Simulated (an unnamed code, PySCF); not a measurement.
System: CHO, charge 0, multiplicity 2. It need not be the lowest isomer of its formula. 
Geometry from a B3LYP-D3(BJ)/def2-TZVP (unnamed code) optimisation:
SMILES: [CH-]=[O+]
```xyz
3

C     -0.0184    -0.0146    -0.5854
O      0.1390     0.0411     0.5745
H     -1.0012    -0.2411    -1.0837
```
Charge 0, spin multiplicity 2.

Wanted: atomisation energy (electronic, to ground-state atoms); the coupled-cluster value holds the core correlation from cc-pwCVTZ, in kcal/mol. Cores are frozen in the correlated levels unless marked. Open shells are spin-unrestricted. Spin-orbit coupling is left out. No relativistic terms. CBS marks a two-point X^-3 extrapolation of the correlation energy; Hartree-Fock from the larger set.

Level to compare with: CCSD(T)/CBS(aug-cc-pVTZ,aug-cc-pVQZ) plus the core term (unnamed code), 279.3 kcal/mol. It is a level with limits of its own, and the differences hold the functionals' basis error too.

Problem. Rank these functionals by how close they come to CCSD(T)/CBS(aug-cc-pVTZ,aug-cc-pVQZ), closest first: SVWN5/def2-TZVPD (unnamed code); BHLYP/def2-TZVPD (unnamed code); BP86/def2-TZVPD (PySCF); LC-wPBE/def2-TZVPD (unnamed code).

Solution. LC-wPBE/def2-TZVPD (range-separated hybrid, 280.6 kcal/mol, difference 1.3), BP86/def2-TZVPD (GGA, 295.4 kcal/mol, difference 16.1), BHLYP/def2-TZVPD (global hybrid, 261.2 kcal/mol, difference -18.1), SVWN5/def2-TZVPD (LDA, 332.4 kcal/mol, difference 53.1)
